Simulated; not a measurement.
## What a trial cell of NiSb3 relaxes into

Theory: DFT PBE, scalar-relativistic, plane waves, PAW. Cutoff 420 eV, Γ-centred k mesh, Gaussian smearing, no spin polarisation in the final step.

NiSb3 was placed on the BiF3 (D0_3) structure type (Fm-3m, No. 225), with Ni in place of Bi, Sb in place of F, at a guessed volume.

```yaml
crystal:
  lattice:
    - [0.00000, 3.72831, 3.72831]
    - [3.72831, 0.00000, 3.72831]
    - [3.72831, 3.72831, 0.00000]
  atoms:
    - { symbol: Ni, position: [0.00000, 0.00000, 0.00000] }
    - { symbol: Sb, position: [0.50000, 0.50000, 0.50000] }
    - { symbol: Sb, position: [0.25000, 0.25000, 0.25000] }
    - { symbol: Sb, position: [0.75000, 0.75000, 0.75000] }
```

Cell and atoms relax at zero pressure; the relaxation can't lower the symmetry of the start. After a coarse first stage the cell is made exact in the group found at 0.06 Å.

The zero of energy is the elements' standard structures at the same level; no fitted shifts are applied.

(1) What does it relax into?

(2) What are its volume, energy, density and gap?

Answers

(1) It keeps Fm-3m (No. 225). The result has the BiF3 (D0_3) structure. Conventional cell: a = 7.152 Å. Ni is coordinated by 8 Sb at 3.10 Å and 6 Sb at 3.58 Å; Sb on Wyckoff site b (1 atom of the primitive cell) has 8 Sb at 3.10 Å and 6 Ni at 3.58 Å; around Sb on Wyckoff site c (2 atoms of the primitive cell) lie 4 Ni at 3.10 Å, 4 Sb at 3.10 Å and 6 Sb at 3.58 Å.

```cif
data_structure
_symmetry_space_group_name_H-M 'Fm-3m'
_symmetry_Int_Tables_number 225
_cell_length_a 7.1522
_cell_length_b 7.1522
_cell_length_c 7.1522
_cell_angle_alpha 90.000
_cell_angle_beta 90.000
_cell_angle_gamma 90.000
_cell_volume 365.86
loop_
_atom_site_label
_atom_site_type_symbol
_atom_site_symmetry_multiplicity
_atom_site_Wyckoff_symbol
_atom_site_fract_x
_atom_site_fract_y
_atom_site_fract_z
_atom_site_occupancy
Ni1 Ni 4 a 0.00000 0.00000 0.00000 1
Sb1 Sb 4 b 0.50000 0.00000 0.00000 1
Sb2 Sb 8 c 0.25000 0.75000 0.75000 1
```

(2) The volume per atom is 22.87 Å³, the density is 7.70 g/cm³ and the energy over the elements is 0.44 eV/atom. The gap on the 12×12×12 mesh is 0 eV (a metal).

The final run used a 12×12×12 mesh on its 4-atom cell and 0.10 eV smearing. The k mesh leaves about 4 meV/atom of noise in metals. Spin–orbit coupling is left out. Symmetry constrained the relaxation, so the result can be a saddle point.

Cost: 3 runs of about 0.99 core-minutes in all, on Arm Neoverse V2 (shared hosts).